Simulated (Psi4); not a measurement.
**C2HF2 (SMILES F/[C]=C\F): UMN15/cc-pVTZ-F12 (density fitting)**

Aim: the vertical ionisation energy of C2HF2 at UMN15/cc-pVTZ-F12 (density fitting), from 2 runs. 

The results are computed with Psi4 1.11.

1 further run of the same task is left out (set aside as unsound or not needed).

## Step 1: The molecule

C2HF2: 5 atoms, total charge 0, spin state doublet. SMILES: `F/[C]=C\F`. The coordinates come from a PBE0-D4/def2-TZVP relaxation.

Bond lengths: F1–C2 1.295 Å, C2–C3 1.313 Å, C3–F4 1.341 Å, C3–H5 1.080 Å. Angles: F1–C2–C3 131.7°, C2–C3–F4 122.5°, C2–C3–H5 122.5°, F4–C3–H5 115.0°.

## Step 2: The energy at UMN15/cc-pVTZ-F12 (density fitting)

The input, input.json:

```json
{
 "schema_name": "qcschema_input",
 "schema_version": 1,
 "molecule": {
  "schema_name": "qcschema_molecule",
  "schema_version": 2,
  "symbols": ["F", "C", "C", "F", "H"],
  "geometry": [-1.9830786, 0.89950964, -2.80851097, -0.19653152, -0.34071762, -1.68790337, 0.59356298, -0.33089104, 0.66386079, -0.45731372, 1.13307978, 2.44662841, 2.13746922, -1.50025357, 1.30769048],
  "molecular_charge": 0,
  "molecular_multiplicity": 2
 },
 "driver": "energy",
 "model": {
  "method": "mn15",
  "basis": "cc-pVTZ-F12"
 },
 "keywords": {
  "reference": "uks"
 }
}
```

Command:

```bash
$ psi4 --qcschema input.json -n 1 --memory 1600MB
```

stdout (excerpt; [...] marks lines left out):

```text
[...]
  Running in c1 symmetry.
[...]
  Nuclear repulsion =  105.172288007748520
[...]
  Multiplicity = 2
[...]
  Nalpha       = 16
  Nbeta        = 15
[...]
    Number of basis functions: 230
[...]
   @DF-UKS iter   1:  -276.14008648765525   -3.81066e-01   2.19632e-03 ADIIS/DIIS
[...]
   @DF-UKS iter  10:  -276.24794712882419   -6.07070e-07   4.46583e-07 DIIS
[...]
   @S^2 Observed:                7.663925408E-01
[...]
    Orbital Energies [Eh]
    ---------------------
    Alpha Occupied:
       1A    -24.343019     2A    -24.300063     3A    -10.172572
       4A    -10.149263     5A     -1.326585     6A     -1.276024
       7A     -0.840319     8A     -0.691304     9A     -0.624127
      10A     -0.607519    11A     -0.580697    12A     -0.554211
      13A     -0.530218    14A     -0.456911    15A     -0.333994
      16A     -0.325110
    Alpha Virtual:
      17A      0.032640    18A      0.037270    19A      0.056993
      20A      0.063656    21A      0.077645    22A      0.098860
      23A      0.104973    24A      0.110948    25A      0.143341
[...]
  @DF-UKS Final Energy:  -276.24794712882419
   => Energetics <=
    Nuclear Repulsion Energy =            105.1722880077485200
    One-Electron Energy =                -589.7858929965777861
    Two-Electron Energy =                 226.6806505303399319
    DFT Exchange-Correlation Energy =     -18.3149926703349060
    Empirical Dispersion Energy =           0.0000000000000000
    VV10 Nonlocal Energy =                  0.0000000000000000
    Total Energy =                       -276.2479471288242507
[...]
 Multipole Moments:
 ------------------------------------------------------------------------------------
     Multipole            Electronic (a.u.)      Nuclear  (a.u.)        Total (a.u.)
 ------------------------------------------------------------------------------------
 L = 1.  Multiply by 2.5417464519 to convert [e a0] to [Debye]
 Dipole X            :         -1.5791536            1.9641372            0.3849836
 Dipole Y            :          1.1668998           -1.5273652           -0.3604653
 Dipole Z            :         -0.7555565            0.6871026           -0.0684539
 Magnitude           :                                                    0.5318210
[...]
```

The result, in JSON:

```text
{
 "driver": "energy",
 "model": {
  "method": "mn15",
  "basis": "cc-pVTZ-F12"
 },
 "success": true,
 "return_result": -276.2479471288242,
 "properties": {
  "calcinfo_nbasis": 230,
  "calcinfo_nmo": 230,
  "calcinfo_nalpha": 16,
  "calcinfo_nbeta": 15,
  "calcinfo_natom": 5,
  "nuclear_repulsion_energy": 105.17228800774852,
  "return_energy": -276.2479471288242,
  "scf_one_electron_energy": -589.7858929965778,
  "scf_two_electron_energy": 226.68065053033993,
  "scf_xc_energy": -18.314992670334906,
  "scf_dipole_moment": [0.38498360724456027, -0.3604653380346001, -0.06845391285310054],
  "scf_total_energy": -276.2479471288242,
  "scf_iterations": 10
 }
}
```

It took 29 s on 1 thread of Intel Xeon 6975P-C (Granite Rapids), shared host; peak memory 1.1 GiB.

## Step 3: The singlet cation

The input, c2hf2.dat:

```
memory 1600 mb

molecule molecule1 {
  1 1
  F
  C 1 1.294666
  C 2 1.312865 1 131.66123
  F 3 1.341421 2 122.47467 1 0.00097
  H 3 1.080037 2 122.5245 1 -179.99872
}

set {
  basis cc-pVTZ-F12
  reference uks
}

e_tot, wfn = energy('mn15', return_wfn=True)
```

Command:

```bash
$ psi4 -n 1 c2hf2.dat c2hf2.out
```

c2hf2.out (excerpt; [...] marks lines left out):

```text
[...]
  Running in c1 symmetry.
[...]
  Nuclear repulsion =  105.172292426010031
[...]
  Multiplicity = 1
[...]
  Nalpha       = 15
  Nbeta        = 15
[...]
    Number of basis functions: 230
[...]
   @DF-UKS iter   1:  -275.72335450762722    3.56660e-02   2.09947e-03 ADIIS/DIIS
[...]
   @DF-UKS iter   9:  -275.83488892395360   -3.34220e-07   7.62326e-07 DIIS
[...]
   @S^2 Observed:               -4.263256415E-14
[...]
    Orbital Energies [Eh]
    ---------------------
    Alpha Occupied:
       1A    -24.691100     2A    -24.582631     3A    -10.562249
       4A    -10.474419     5A     -1.649802     6A     -1.547552
       7A     -1.153776     8A     -0.994792     9A     -0.908008
      10A     -0.891432    11A     -0.891360    12A     -0.837109
      13A     -0.799760    14A     -0.725657    15A     -0.628198
    Alpha Virtual:
      16A     -0.485567    17A     -0.257336    18A     -0.192162
      19A     -0.108287    20A     -0.082939    21A     -0.076185
      22A     -0.068158    23A     -0.050135    24A     -0.040451
      25A     -0.028500    26A     -0.009902    27A      0.018418
[...]
  @DF-UKS Final Energy:  -275.83488892395360
   => Energetics <=
    Nuclear Repulsion Energy =            105.1722924260100314
    One-Electron Energy =                -580.2576303257509380
    Two-Electron Energy =                 217.3273518534689401
    DFT Exchange-Correlation Energy =     -18.0769028776815937
    Empirical Dispersion Energy =           0.0000000000000000
    VV10 Nonlocal Energy =                  0.0000000000000000
    Total Energy =                       -275.8348889239535993
[...]
 Multipole Moments:
 ------------------------------------------------------------------------------------
     Multipole            Electronic (a.u.)      Nuclear  (a.u.)        Total (a.u.)
 ------------------------------------------------------------------------------------
 L = 1.  Multiply by 2.5417464519 to convert [e a0] to [Debye]
 Dipole X            :         -0.0000006           -0.0000320           -0.0000326
 Dipole Y            :          0.7466902            0.5440895            1.2907796
 Dipole Z            :         -1.7141552            2.5232435            0.8090883
 Magnitude           :                                                    1.5233962
[...]
```

Wall time 27 s (1 thread of Intel Xeon 6975P-C (Granite Rapids), shared host); peak memory 1.2 GiB.

## Step 4: Summary of results

At UMN15/cc-pVTZ-F12 (density fitting):

```
                                          quantity          value
                       doublet C2HF2: total energy  -276.24795 Eh
                      doublet C2HF2: dipole moment         1.35 D
 doublet C2HF2: HOMO energy (highest over α and β)       -8.48 eV
  doublet C2HF2: LUMO energy (lowest over α and β)       -2.26 eV
                               doublet C2HF2: ⟨S²⟩          0.766
                      singlet cation: total energy  -275.83489 Eh
                       singlet cation: HOMO energy      -17.09 eV
                       singlet cation: LUMO energy      -13.21 eV
                     singlet cation: HOMO–LUMO gap        3.88 eV
vertical ionisation energy (to the singlet cation)      11.240 eV
```

In words: Removing an electron at fixed nuclei costs 11.24 eV (1084 kJ/mol). Only the singlet of the ionised species was computed; a triplet could lie lower.
